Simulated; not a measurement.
A first try at a rigid scan of one bond length of B2H6Si, SMILES B[SiH2]B, using the program through its Python package.

`run_scan.py`:
```python
"""Potential curve of B2H6Si along one bond."""

import dft as az
import numpy as np

BASIS_SET = "def2-SVP"
LEVEL = "mp2"
FILLING = "fermi_dirac"
SMEARING_WIDTH = 0.1

molecule = (
    az.Crystal.molecule()
    .atom("B", (-1.0466, 0.4566, -1.098))
    .atom("Si", (0.4616, 0.4808, 0.0409))
    .atom("B", (0.3614, -1.0711, 1.1826))
    .atom("H", (-1.321, -0.497, -1.6486))
    .atom("H", (-1.3368, 1.4938, -1.7072))
    .atom("H", (0.4825, 1.7191, 0.8614))
    .atom("H", (1.7083, 0.4294, -0.7786))
    .atom("H", (0.4065, -2.1383, 0.7189))
    .atom("H", (0.3725, -0.9196, 2.4114))
)

symbols = [site.symbol for site in molecule.cartesian_sites]
start = np.array([site.position_ang for site in molecule.cartesian_sites])
axis = (start[7] - start[2]) / np.linalg.norm(start[7] - start[2])
moving = [7]
lengths, energies = [1.025, 1.071, 1.118, 1.164, 1.211, 1.258, 1.304, 1.374], []
for length in lengths:
    xyz = start.copy()
    xyz[moving] += (length - np.linalg.norm(start[7] - start[2])) * axis
    point = az.Crystal.molecule()
    for symbol, place in zip(symbols, xyz):
        point = point.atom(symbol, place.tolist())
    setup = point.calculation()
    setup = setup.basis(gaussian=BASIS_SET)
    setup = setup.correlation(LEVEL)
    setup = setup.occupations(FILLING, width=SMEARING_WIDTH)
    summary = setup.run().report
    energies.append(summary["free_energy_ev"])
    print(f"r = {length:6.3f} A  E = {energies[-1]:.5f} eV  <S^2> = {abs(summary['mean_field']['state']['spin_squared']):.3f}")

# quartic fit about the minimum
fit = np.polynomial.Polynomial.fit(lengths, np.array(energies) - min(energies), 4).convert()
roots = [r.real for r in fit.deriv().roots() if abs(r.imag) < 1e-9 and fit.deriv(2)(r.real) > 0]
r_e = min(roots, key=lambda r: abs(r - lengths[int(np.argmin(energies))]))
print(f"minimum of the fit at {r_e:.4f} A, force constant {fit.deriv(2)(r_e):.2f} eV/A^2")
```

Output of `python run_scan.py`:
```text
Traceback (most recent call last):
  File "run_scan.py", line 39, in <module>
    summary = setup.run().report
              ~~~~~~~~~^^
  ...
dft.RefusalError: invalid value for `basis.gaussian`: such a run doesn't read scf.occupations; remove what it names
```
(Library frames cut from the traceback.)

What is wrong, and how is it mended?

The fault: in this program a Gaussian-basis run takes no smearing. The correction:

`run_scan.py`
```python
"""Potential curve of B2H6Si along one bond."""

import dft as az
import numpy as np

BASIS_SET = "def2-SVP"
LEVEL = "mp2"

molecule = (
    az.Crystal.molecule()
    .atom("B", (-1.0466, 0.4566, -1.098))
    .atom("Si", (0.4616, 0.4808, 0.0409))
    .atom("B", (0.3614, -1.0711, 1.1826))
    .atom("H", (-1.321, -0.497, -1.6486))
    .atom("H", (-1.3368, 1.4938, -1.7072))
    .atom("H", (0.4825, 1.7191, 0.8614))
    .atom("H", (1.7083, 0.4294, -0.7786))
    .atom("H", (0.4065, -2.1383, 0.7189))
    .atom("H", (0.3725, -0.9196, 2.4114))
)

symbols = [site.symbol for site in molecule.cartesian_sites]
start = np.array([site.position_ang for site in molecule.cartesian_sites])
axis = (start[7] - start[2]) / np.linalg.norm(start[7] - start[2])
moving = [7]
lengths, energies = [1.025, 1.071, 1.118, 1.164, 1.211, 1.258, 1.304, 1.374], []
for length in lengths:
    xyz = start.copy()
    xyz[moving] += (length - np.linalg.norm(start[7] - start[2])) * axis
    point = az.Crystal.molecule()
    for symbol, place in zip(symbols, xyz):
        point = point.atom(symbol, place.tolist())
    setup = point.calculation()
    setup = setup.basis(gaussian=BASIS_SET)
    setup = setup.correlation(LEVEL)
    summary = setup.run().report
    energies.append(summary["free_energy_ev"])
    print(f"r = {length:6.3f} A  E = {energies[-1]:.5f} eV  <S^2> = {abs(summary['mean_field']['state']['spin_squared']):.3f}")

# quartic fit about the minimum
fit = np.polynomial.Polynomial.fit(lengths, np.array(energies) - min(energies), 4).convert()
roots = [r.real for r in fit.deriv().roots() if abs(r.imag) < 1e-9 and fit.deriv(2)(r.real) > 0]
r_e = min(roots, key=lambda r: abs(r - lengths[int(np.argmin(energies))]))
print(f"minimum of the fit at {r_e:.4f} A, force constant {fit.deriv(2)(r_e):.2f} eV/A^2")
```

The mended script runs so:

Output of `python run_scan.py`:
```text
r =  1.025 A  E = -9301.07128 eV  <S^2> = 0.000
r =  1.071 A  E = -9301.33477 eV  <S^2> = 0.000
r =  1.118 A  E = -9301.50272 eV  <S^2> = 0.000
r =  1.164 A  E = -9301.58729 eV  <S^2> = 0.000
r =  1.211 A  E = -9301.60826 eV  <S^2> = 0.000
r =  1.258 A  E = -9301.57636 eV  <S^2> = 0.000
r =  1.304 A  E = -9301.50447 eV  <S^2> = 0.000
r =  1.374 A  E = -9301.33651 eV  <S^2> = 0.000
minimum of the fit at 1.2042 A, force constant 24.57 eV/A^2
```

What to keep in mind:
- Total energies depend on the basis set; only differences at equal settings carry meaning.
- The rest of the molecule is held rigid at a force-field or estimated start geometry, and the basis set is modest; single-reference methods fail as a bond breaks.
- The orbitals are restricted, so S² is zero by construction.
- S² is that of the Hartree-Fock reference.
- Run time: 5.9 s on 1 thread of Arm Neoverse V1 (shared host), peak memory 0.19 GiB.
